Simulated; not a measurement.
Breaking the C1–S2 bond in CS (multiplicity 1 held). Energies count from the point at 1.532 Å.


R- and RO- levels are restricted; in cc, def2 and unpolarised 6-31G sets they are followed outwards from rest. Unrestricted levels (U-) break spin symmetry where that is lower. Full CI gives the lowest state of the spin. Curves can end on different states.

Cores are frozen in the correlated methods.

Codes used: the program with Gaussian orbitals. Values without a source in brackets are computed.

The comparison value is 5.217 eV (FCI/6-31G). Full CI is exact for the correlated electrons in its own basis alone.

### Question
Order these levels by the size of their error in the energy at R = 6.128 Å, against full CI in the same basis, smallest first: U-HF/6-31G, R-MP2/6-31G, R-HF/6-31G, R-SCS-MP2/6-31G, U-MP2/6-31G. Give each level's value less the comparison value.

### Answer
U-MP2/6-31G (0.110 eV), R-HF/6-31G (1.830 eV), U-HF/6-31G (-2.778 eV), R-SCS-MP2/6-31G (3.705 eV), R-MP2/6-31G (4.053 eV)

Doubts at one or more of the structures used: a spin-contaminated determinant (U-HF/6-31G, U-MP2/6-31G); a restricted determinant that unrestricted orbitals would lower (R-MP2/6-31G, R-HF/6-31G, R-SCS-MP2/6-31G).
